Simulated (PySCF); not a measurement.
Molecule: `CPC=C`, C3H7P.

Mapped SMILES: `[CH2:1]=[CH:2][PH:3][CH3:4]`. Each H is labelled by its parent atom. Ha(C1) is cis to P3; Hb(C1) is trans to P3.

Geometry PBE0-D3(BJ)/def2-SVP throughout; GIAO in PySCF, gas phase, one conformer, non-relativistic; equivalent atoms averaged; functional PBE0.

Problem. How do the absolute shieldings σ depend on the basis set? (ppm; last column core-seconds on 1 thread of an Arm Neoverse V1, shared host)

Solution. 
```
    basis set  functions     C2     C1     C4     P3  H(C2)  Hb(C1)  Ha(C1)  H(P3)  H(C4)  core-s
       STO-3G         31  116.4  127.4  223.2  586.2  26.99   27.23   27.50  30.94  32.09     2.2
        6-31G         54   65.4   78.6  191.1  475.6  26.21   26.51   26.53  28.89  31.37       4
       6-31G*         74   63.0   75.1  186.0  439.7  25.87   26.33   26.24  27.75  30.87       5
     def2-SVP         95   56.0   71.7  185.9  456.9  25.35   25.75   25.66  27.61  30.36     5.8
6-311+G(2d,p)        158   40.0   59.8  177.0  377.4  25.04   25.79   25.64  27.31  30.33      12
    def2-TZVP        172   39.2   58.4  177.5  360.4  25.04   25.74   25.60  27.28  30.36      17
```

Problem. Which nucleus moves most, in ppm?

Solution. P3 (phosphorus bonded to 2 C, H): from 360.4 ppm with def2-TZVP to 586.2 ppm with STO-3G. The smallest spread is 1.49 ppm, at Hb(C1). Proton shifts span only some 12 ppm, so a few tenths of a ppm matter as much there as several ppm in carbon.

Problem. Taking the largest basis, def2-TZVP (172 functions), as the yardstick, rank the others by their worst heavy-atom deviation.

Solution. 6-311+G(2d,p) 17.0 ppm (158 functions), 6-31G* 79.3 ppm (74 functions), def2-SVP 96.5 ppm (95 functions), 6-31G 115.2 ppm (54 functions), STO-3G 225.7 ppm (31 functions).

A small basis that lands close on one nucleus may do so by chance; judge by the trend and by all nuclei.
